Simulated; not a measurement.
Input file:

```yaml
crystal:
  periodic: [false, false, false]
  atoms:
    - {symbol: Ga, position_ang: [0.000000, 0.000000, 0.000000]}
    - {symbol: Br, position_ang: [0.000000, 0.000000, 2.415800]}
basis:
  gaussian: {orbitals: aug-cc-pVDZ}
magnetization: {spin_polarized: true, initial_magnetization: 2}
hamiltonian: {xc: {name: PBE}}
correlation: {method: rpa, electrons: outside_noble_gas}
```

```sh
$ dft run in.yaml --threads 1 --pin off --events-out ev --progress --plain --max-ram 2393MiB
```

Log:

```
803 factors; integrals over basis functions are off by at most 8.3e-4 eV
mean field evaluation 1: about -122402.3307 eV, gradient 8.0e0 eV
mean field evaluation 2: about -122402.3301 eV, gradient 8.0e0 eV
mean field evaluation 4: about -122402.6125 eV, gradient 4.0e0 eV
mean field evaluation 8: about -122402.7500 eV, gradient 3.8e-2 eV
mean field evaluation 16: about -122402.7150 eV, gradient 1.6e0 eV
mean field evaluation 32: about -122400.8842 eV, gradient 1.1e-4 eV
mean field evaluation 64: about -122399.7732 eV, gradient 1.1e1 eV
mean field evaluation 96: about -122401.3572 eV, gradient 3.3e0 eV
mean field -122402.74999475 eV, -4498.2180947431 hartree, gradient 2.2e-6 eV, S^2 2.002433; 9 other end points of the search recorded, 0 dependent functions left out
28 core orbitals not correlated: weight in the atoms' cores, before any rotation towards them, 0.966 or more for the frozen orbitals, at most 0.042 for the correlated occupied ones
reference -122330.16925862 eV, -4495.5508018873 hartree; 6, 4 occupied and 38, 40 virtual orbitals, 803 factors
Total energy: -122337.53897349 eV, -4495.8216339134 hartree
```

Ran on 1 thread of Arm Neoverse N1, shared host: 31 s wall, 0.21 GiB peak host memory.
